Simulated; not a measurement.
Input file:

```yaml
crystal:
  periodic: [false, false, false]
  atoms:
    - {symbol: N, position_ang: [0.000000, 0.000000, 0.000000]}
    - {symbol: H, position_ang: [0.000000, 0.000000, 1.036583]}
basis:
  gaussian: {orbitals: "6-31++G**"}
magnetization: {spin_polarized: false, initial_magnetization: 2}
correlation: {method: fic_nevpt4_sd, electrons: valence, active_space: {window: {electrons: 2, orbitals: 7}}}
```

```sh
$ dft run in.yaml --threads 1 --pin off --events-out ev --progress --plain --max-ram 2393MiB
```

Log:

```
233 factors; integrals over basis functions are off by at most 7.7e-4 eV
mean field evaluation 1: about -1495.1054 eV, gradient 8.9e0 eV
mean field evaluation 2: about -1495.1053 eV, gradient 8.9e0 eV
mean field evaluation 4: about -1495.4755 eV, gradient 9.4e-1 eV
mean field evaluation 8: about -1495.4821 eV, gradient 6.7e-6 eV
mean field -1495.48209871 eV, -54.9579534535 hartree, gradient 6.7e-7 eV, S^2 2.000000; 0 other end points of the search recorded, 0 dependent functions left out
reference -1495.48209871 eV, -54.9579534535 hartree; 5, 3 occupied and 20, 22 virtual orbitals, 233 factors
state -1495.68080734 eV, -54.9652558610 hartree
state -1495.68080734 eV, -54.9652558610 hartree; corrected -1499.15246253 eV, -55.0928368359 hartree
WARN: 1 active orbitals are nearly empty or full. The corrections depend on them more than the energy does, and are more stable in an active space without them
Total energy: -1499.15246253 eV, -55.0928368359 hartree
```

Natural occupations: 0.9969 0.9969 0.0023 0.0023 0.0008 0.0008 0.0000.

Ran on 1 thread of Arm Neoverse V2, shared host: 0.73 s wall, 0.13 GiB peak host memory.
